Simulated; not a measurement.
bcc Na, treated with HSE06 (plane waves, PAW).

A relaxed, unreconstructed slab of the (111) face has 12 atoms, two equal faces of 30.919 Å² each and an energy of -17837.5795 eV. A bulk cell of 3 atoms with the same orientation and in-plane k mesh has -4459.6484 eV. Energies are extrapolated to zero smearing.

Numerical settings: plane-wave cutoff 500 eV, 6×6×1 k mesh (along the axes of the cell as run), Fermi–Dirac smearing 0.1 eV, scalar-relativistic PAW data made under PBE.

Worked out: γ = (E_slab − N E_bulk per atom)/2A = [-17837.5795 − 12 × (-4459.6484/3)]/(2 × 30.919) = 0.0164 eV/Å². With 16.022 J/m² per eV/Å² this is 0.26 J/m², or 0.51 eV per surface cell and face.

Note: exact exchange on metals is sensitive to the k mesh and can open a false gap; the run warned that its exchange threshold was loose for the stress.
